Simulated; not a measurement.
Input file:

```yaml
crystal:
  periodic: [false, false, false]
  atoms:
    - {symbol: Ge, position_ang: [0.000000, 0.000000, 0.000000]}
    - {symbol: P, position_ang: [0.000000, 0.000000, 2.427700]}
basis:
  gaussian: {orbitals: def2-SVP}
magnetization: {spin_polarized: false, initial_magnetization: 5}
hamiltonian: {xc: hf}
output: {orbitals: {seedname: orbitals}}
```

```sh
$ dft run in.yaml --threads 1 --pin off --events-out ev --progress --plain --max-ram 2393MiB
```

(1) Roughly how long does this take on 1 thread of AMD EPYC 7R43, shared host, and how much host memory?

```
474 factors; integrals over basis functions are off by at most 9.1e-4 eV
mean field evaluation 1: about -65732.0189 eV, gradient 8.1e0 eV
mean field evaluation 2: about -65732.0346 eV, gradient 8.1e0 eV
mean field evaluation 4: about -65732.6824 eV, gradient 7.8e-1 eV
mean field evaluation 8: about -65732.6935 eV, gradient 3.5e-3 eV
mean field -65732.69353148 eV, -2415.6319320619 hartree, gradient 2.9e-5 eV, S^2 8.750000; 0 other end points of the search recorded, 0 dependent functions left out
reference -65732.69353148 eV, -2415.6319320619 hartree; 26, 21 occupied and 24, 29 virtual orbitals, 474 factors
Total energy: -65732.69353148 eV, -2415.6319320619 hartree
```

## Answers

(1) 0.51 s wall and 0.22 GiB.
